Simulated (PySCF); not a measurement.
Species: benzyl fluoride, C7H7F.
Bonds: F1–C2, C2–C3, C3–C4 (aromatic), C4–C5 (aromatic), C5–C6 (aromatic), C6–C7 (aromatic), C7–C8 (aromatic), C3–C8 (aromatic). Hydrogens: H9, H10 on C2; H11 on C4; H12 on C5; H13 on C6; H14 on C7; H15 on C8.

The same species was optimised twice, with GFN2-xTB and with PBE0-D3(BJ)/def2-SVP (PySCF), and the same property calculations (PySCF, gas phase) were run on both structures.

```
     coordinate  GFN2-xTB  PBE0-D3(BJ)/def2-SVP  change
      C7–C8 (Å)     1.385                 1.395  +0.010
      C5–C6 (Å)     1.386                 1.396  +0.010
      C4–C5 (Å)     1.382                 1.392  +0.010
      C6–C7 (Å)     1.383                 1.393  +0.010
      C3–C4 (Å)     1.390                 1.399  +0.009
      C3–C8 (Å)     1.387                 1.395  +0.008
      F1–C2 (Å)     1.371                 1.369  -0.002
      C2–C3 (Å)     1.504                 1.503  -0.001
   C2–C3–C4 (°)     119.0                 120.0    +1.0
   C2–C3–C8 (°)     121.5                 120.7    -0.8
   F1–C2–C3 (°)     112.3                 111.7    -0.6
   C5–C6–C7 (°)     119.8                 119.6    -0.2
   C4–C3–C8 (°)     119.5                 119.3    -0.2
   C3–C4–C5 (°)     120.2                 120.4    +0.2
   C3–C8–C7 (°)     120.2                 120.3    +0.1
   C6–C7–C8 (°)     120.2                 120.3    +0.1
F1–C2–C3–C4 (°)       180                   180       0
```

Rotational constants: A = 5018, B = 1467, C = 1143 MHz (GFN2-xTB) against A = 4951, B = 1463, C = 1138 MHz (PBE0-D3(BJ)/def2-SVP). Point groups within 0.08 Å: Cs and Cs.

On the GFN2-xTB structure: HOMO (eV) -7.25 [PBE0/pcSseg-1]; LUMO (eV) -0.36 [PBE0/pcSseg-1]; dipole (D) 1.61 [PBE0/pcSseg-1]; GIAO shielding of F1 (ppm) 437.0 [PBE0/pcSseg-1]; GIAO shielding of C2 (ppm) 100.1 [PBE0/pcSseg-1]; GIAO shielding of C3 (ppm) 42.4 [PBE0/pcSseg-1]; GIAO shielding of C4/C8 (mean) (ppm) 59.0 [PBE0/pcSseg-1]; GIAO shielding of C5/C7 (mean) (ppm) 52.8 [PBE0/pcSseg-1]; GIAO shielding of C6 (ppm) 54.6 [PBE0/pcSseg-1].

Question: What do these properties become on the PBE0-D3(BJ)/def2-SVP structure?

Answer: 
| property | level | on GFN2-xTB | on PBE0-D3(BJ)/def2-SVP | change |
| --- | --- | --- | --- | --- |
| HOMO (eV) | PBE0/pcSseg-1 | -7.25 | -7.21 | +0.04 |
| LUMO (eV) | PBE0/pcSseg-1 | -0.36 | -0.41 | -0.05 |
| dipole (D) | PBE0/pcSseg-1 | 1.61 | 1.58 | -0.03 |
| energy, GFN2-xTB geometry as zero (kcal/mol) | PBE0/pcSseg-1 | 0.0 | -0.2 | -0.2 |
| GIAO shielding of F1 (ppm) | PBE0/pcSseg-1 | 437.0 | 435.7 | -1.3 |
| GIAO shielding of C2 (ppm) | PBE0/pcSseg-1 | 100.1 | 100.2 | +0.1 |
| GIAO shielding of C3 (ppm) | PBE0/pcSseg-1 | 42.4 | 40.3 | -2.1 |
| GIAO shielding of C4/C8 (mean) (ppm) | PBE0/pcSseg-1 | 59.0 | 56.8 | -2.2 |
| GIAO shielding of C5/C7 (mean) (ppm) | PBE0/pcSseg-1 | 52.8 | 50.3 | -2.5 |
| GIAO shielding of C6 (ppm) | PBE0/pcSseg-1 | 54.6 | 52.1 | -2.5 |

The heavy atoms differ by 0.014 Å rms after alignment. Among bonds between heavy atoms C3–C4, C4–C5, C5–C6, C6–C7 and C7–C8 change most and about equally (+0.009 to +0.010 Å). Changes are differences of the printed values. Neither structure is proved a minimum here.

Shape of the structure used: `[F:1][CH2:2][c:3]1[cH:4][cH:5][cH:6][cH:7][cH:8]1`: F1–C2–C3–C4 180°.

Wall-clock times with 15 atoms in the input: PBE0/pcSseg-1 NMR shielding (2 runs), 20 to 39 s each; PBE0-D3(BJ)/def2-SVP geometry optimisation, 51 s. They ran on one thread (processor not recorded). The times give a sense of scale, and aren't a controlled comparison.
